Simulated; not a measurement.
# Molecular dynamics of BCl2H2

Input file:

```yaml
crystal:
  periodic: [false, false, false]
  atoms:
    - { symbol: B, position_ang: [-1.0e-06, -0.006948, -0.042423] }
    - { symbol: H, position_ang: [0.0, -0.000966, 1.396853] }
    - { symbol: Cl, position_ang: [1.547269, 0.003317, -0.874265] }
    - { symbol: Cl, position_ang: [-1.547269, 0.003317, -0.874265] }
    - { symbol: H, position_ang: [0.0, 0.00128, 2.374098] }
magnetization:
  spin_polarized: true
  initial_magnetization: 1
basis:
  gaussian: { orbitals: "6-31G*" }
hamiltonian:
  xc: blyp
md:
  timestep: 0.5
  n_steps: 200
  ensemble: nve
  temperature: 100.0
  initial_velocities: maxwell_boltzmann
  seed: 2314
```

Launched with:

```bash
$ dft run input.yaml --threads 1 --pin off --max-ram 2048MiB --backend cpu --events-out ev --progress --plain --runs-dir out
```

It starts at the highest image of a converged band. Of that band: A vibrational analysis at the climbing image gives 2 clearly imaginary modes (1052i, 76i cm⁻¹): a point of higher order. A lower path may pass nearby, or the ends, which weren't checked, may share the extra mode.

Output, in part (one step line in 7, the closing report, with atoms numbered from 0):

```
md step     0: t =     0.00 fs  T =   100.0 K  F+E_penalty+E_count = -25751.49605989 eV  E_kin = 0.038778 eV  conserved = -25751.45728189 eV  (75 SCF iters)
md step     7: t =     3.50 fs  T =    82.4 K  F+E_penalty+E_count = -25751.48920720 eV  E_kin = 0.031949 eV  conserved = -25751.45725822 eV  (25 SCF iters)
md step    14: t =     7.00 fs  T =    64.2 K  F+E_penalty+E_count = -25751.48214390 eV  E_kin = 0.024902 eV  conserved = -25751.45724214 eV  (25 SCF iters)
md step    21: t =    10.50 fs  T =    74.1 K  F+E_penalty+E_count = -25751.48599721 eV  E_kin = 0.028747 eV  conserved = -25751.45724983 eV  (25 SCF iters)
md step    28: t =    14.00 fs  T =   107.3 K  F+E_penalty+E_count = -25751.49881744 eV  E_kin = 0.041606 eV  conserved = -25751.45721188 eV  (29 SCF iters)
md step    35: t =    17.50 fs  T =   215.7 K  F+E_penalty+E_count = -25751.54096808 eV  E_kin = 0.083656 eV  conserved = -25751.45731228 eV  (30 SCF iters)
md step    42: t =    21.00 fs  T =   232.9 K  F+E_penalty+E_count = -25751.54764126 eV  E_kin = 0.090319 eV  conserved = -25751.45732198 eV  (30 SCF iters)
md step    49: t =    24.50 fs  T =   372.7 K  F+E_penalty+E_count = -25751.60207497 eV  E_kin = 0.144520 eV  conserved = -25751.45755533 eV  (30 SCF iters)
md step    56: t =    28.00 fs  T =   408.5 K  F+E_penalty+E_count = -25751.61563877 eV  E_kin = 0.158417 eV  conserved = -25751.45722168 eV  (24 SCF iters)
md step    63: t =    31.50 fs  T =   537.0 K  F+E_penalty+E_count = -25751.66571403 eV  E_kin = 0.208227 eV  conserved = -25751.45748676 eV  (30 SCF iters)
md step    70: t =    35.00 fs  T =   508.2 K  F+E_penalty+E_count = -25751.65413280 eV  E_kin = 0.197076 eV  conserved = -25751.45705714 eV  (26 SCF iters)
md step    77: t =    38.50 fs  T =   646.4 K  F+E_penalty+E_count = -25751.70846505 eV  E_kin = 0.250675 eV  conserved = -25751.45779009 eV  (29 SCF iters)
md step    84: t =    42.00 fs  T =   525.8 K  F+E_penalty+E_count = -25751.66095703 eV  E_kin = 0.203905 eV  conserved = -25751.45705231 eV  (24 SCF iters)
md step    91: t =    45.50 fs  T =   647.1 K  F+E_penalty+E_count = -25751.70874311 eV  E_kin = 0.250946 eV  conserved = -25751.45779746 eV  (29 SCF iters)
md step    98: t =    49.00 fs  T =   547.4 K  F+E_penalty+E_count = -25751.66942144 eV  E_kin = 0.212260 eV  conserved = -25751.45716165 eV  (24 SCF iters)
md step   105: t =    52.50 fs  T =   593.9 K  F+E_penalty+E_count = -25751.68767767 eV  E_kin = 0.230291 eV  conserved = -25751.45738698 eV  (32 SCF iters)
md step   112: t =    56.00 fs  T =   591.6 K  F+E_penalty+E_count = -25751.68672312 eV  E_kin = 0.229394 eV  conserved = -25751.45732872 eV  (25 SCF iters)
md step   119: t =    59.50 fs  T =   578.4 K  F+E_penalty+E_count = -25751.68156415 eV  E_kin = 0.224289 eV  conserved = -25751.45727551 eV  (32 SCF iters)
md step   126: t =    63.00 fs  T =   640.1 K  F+E_penalty+E_count = -25751.70597814 eV  E_kin = 0.248203 eV  conserved = -25751.45777501 eV  (28 SCF iters)
md step   133: t =    66.50 fs  T =   507.5 K  F+E_penalty+E_count = -25751.65385892 eV  E_kin = 0.196811 eV  conserved = -25751.45704833 eV  (23 SCF iters)
md step   140: t =    70.00 fs  T =   627.1 K  F+E_penalty+E_count = -25751.70092284 eV  E_kin = 0.243165 eV  conserved = -25751.45775819 eV  (28 SCF iters)
md step   147: t =    73.50 fs  T =   518.9 K  F+E_penalty+E_count = -25751.65822969 eV  E_kin = 0.201230 eV  conserved = -25751.45699992 eV  (22 SCF iters)
md step   154: t =    77.00 fs  T =   605.7 K  F+E_penalty+E_count = -25751.69240373 eV  E_kin = 0.234871 eV  conserved = -25751.45753233 eV  (28 SCF iters)
md step   161: t =    80.50 fs  T =   542.2 K  F+E_penalty+E_count = -25751.66746792 eV  E_kin = 0.210263 eV  conserved = -25751.45720520 eV  (23 SCF iters)
md step   168: t =    84.00 fs  T =   576.9 K  F+E_penalty+E_count = -25751.68120992 eV  E_kin = 0.223724 eV  conserved = -25751.45748616 eV  (28 SCF iters)
md step   175: t =    87.50 fs  T =   605.1 K  F+E_penalty+E_count = -25751.69233315 eV  E_kin = 0.234651 eV  conserved = -25751.45768191 eV  (28 SCF iters)
md step   182: t =    91.00 fs  T =   517.9 K  F+E_penalty+E_count = -25751.65793583 eV  E_kin = 0.200833 eV  conserved = -25751.45710303 eV  (23 SCF iters)
md step   189: t =    94.50 fs  T =   625.1 K  F+E_penalty+E_count = -25751.70008767 eV  E_kin = 0.242413 eV  conserved = -25751.45767491 eV  (29 SCF iters)
md step   196: t =    98.00 fs  T =   517.1 K  F+E_penalty+E_count = -25751.65743154 eV  E_kin = 0.200510 eV  conserved = -25751.45692132 eV  (23 SCF iters)
md step   200: t =   100.00 fs  T =   624.3 K  F+E_penalty+E_count = -25751.69978533 eV  E_kin = 0.242086 eV  conserved = -25751.45769900 eV  (27 SCF iters)
Total energy: -25751.70019857 eV, -946.3575271681 hartree
Atom 0 at     0.019000    -0.082006    -0.068647 Å, force     0.075863     0.095043    -0.977747 eV/Å
Atom 1 at     0.062199    -0.210710     1.088101 Å, force    -0.090143    -0.071109     0.689597 eV/Å
Atom 2 at     1.562065     0.011196    -0.951769 Å, force    -0.346524    -0.006860     0.102161 eV/Å
Atom 3 at    -1.543306     0.011407    -0.913702 Å, force     0.360803    -0.017062     0.185994 eV/Å
Atom 4 at    -0.925688     0.454350     7.076740 Å, force     0.000001    -0.000012    -0.000005 eV/Å
Dipole moment:    -0.005376    -0.012583     0.119104 e Å
```

All steps were run. The conserved energy stayed within 0.11 meV per atom of its start (net change -0.083 meV per atom), so the integration is sound. The kinetic energy rose, since the run started high on the potential surface and went downhill. It ends in pieces (BCl2H + H), so much of that is their flight and rotation, not heat. A run of 0.1 ps of so small a system gives no equilibrium averages.

Between its relaxed ends the band would form H2–H5 and break B1–H2. These pairs go: H2–H5 0.98 → 6.11 Å, B1–H2 1.44 → 1.16 Å. In the last frame they stand as before the step (other bonds may differ from the relaxed reactants and products). It ends as BCl2H + H. Pairs count as bonded within 1.25 times the sum of covalent radii (0.12 Å more for H–H).

Last frame:

```xyz
5
Properties=species:S:1:pos:R:3
B 0.019 -0.082 -0.069
H 0.062 -0.211 1.088
Cl 1.562 0.011 -0.952
Cl -1.543 0.011 -0.914
H -0.926 0.454 7.077
```

Time of the run: 3 min on 1 thread of Intel(R) Xeon(R) 6975P-C (Granite Rapids), on a shared host, peak memory 0.13 GiB.
